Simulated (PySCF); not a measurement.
Donors bound to Al(Cl)3. All species are isolated molecules in the gas phase. One relaxed conformer stands for each flexible species; it need not be the lowest. Strings in code marks are SMILES. All members: neutral, multiplicity 1. Level: TPSSh-D3(BJ)/def2-TZVP // PBE0-D3(BJ)/def2-SVP (PySCF), beside PBE-D3(BJ)/def2-TZVP // PBE0-D3(BJ)/def2-SVP (PySCF) at the same geometries.  Orbital energies are measured against the vacuum level.

```tsv
species	HOMO, PBE (eV)	HOMO, TPSSh-D3(BJ) (eV)
`[Cl][Al]([Cl])[Cl]`	-7.96	-8.64
[Al(Cl)3(O(CH3)2)]	-7.13	-7.79
[Al(Cl)3(N(CH3)3)]	-7.04	withheld
`O`	-6.98	-7.86
[Al(Cl)3(pyridine)]	-6.85	-7.50
[Al(Cl)3(CH3CN)]	-6.78	-7.44
`CO`	-6.17	-6.98
```

Fit y = a + b·x, y being the HOMO at the first level, to the 6 complete rows by least squares, with x = the PBE value in eV. Give a, b and the rms residual, and predict the withheld value.

Means of the 6 rows: x̄ = -6.9783, ȳ = -7.7017 eV. Σ(x − x̄)² = 1.6959 and Σ(x − x̄)(y − ȳ) = 1.5959, so b = 0.941 and a = ȳ − b·x̄ = -1.135 eV. The rms residual is 0.083 eV. At x = -7.04 the line gives -7.76 eV. The run for [Al(Cl)3(N(CH3)3)] gave -7.70 eV, so the line is off by 0.06 eV, within twice the rms residual.

Codes: PySCF.
